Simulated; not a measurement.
Input file:

```yaml
crystal:
  periodic: [false, false, false]
  atoms:
    - {symbol: Al, position_ang: [0.000000, -0.107766, 0.567543]}
    - {symbol: C, position_ang: [0.000000, 0.196499, -1.243154]}
    - {symbol: H, position_ang: [0.000000, 0.856616, 1.824835]}
    - {symbol: H, position_ang: [0.000000, -0.313339, -2.203862]}
basis:
  gaussian: {orbitals: cc-pVTZ}
total_charge: 1
magnetization: {spin_polarized: true, initial_magnetization: 2}
hamiltonian: {xc: {name: r2SCAN}}
```

```sh
$ dft run in.yaml --threads 2 --pin off --events-out ev --progress --plain --max-ram 16896MiB --backend cuda --devices 0, --max-vram 18GiB
```

(1) Roughly how long does this take on 2 threads of AMD EPYC 7R13 with a shared H100 80 GB, shared host, and how much host memory?

```
557 factors; their error is unknown
mean field evaluation 1: about -7626.6416 eV, gradient 5.8e1 eV
mean field evaluation 2: about -7492.2244 eV, gradient 9.9e1 eV
mean field evaluation 4: about -7653.0565 eV, gradient 6.0e0 eV
mean field evaluation 8: about -7653.4139 eV, gradient 2.0e-1 eV
mean field evaluation 16: about -7653.4043 eV, gradient 2.5e-3 eV
mean field -7653.40426359 eV, -281.2574190233 hartree, gradient 1.5e-5 eV, S^2 2.010881; 0 other end points of the search recorded, 0 dependent functions left out
reference -7653.40427886 eV, -281.2574195843 hartree; 11, 9 occupied and 81, 83 virtual orbitals, 557 factors
Total energy: -7653.40427886 eV, -281.2574195843 hartree
```

Answers

(1) 1.8 s wall and 0.81 GiB.
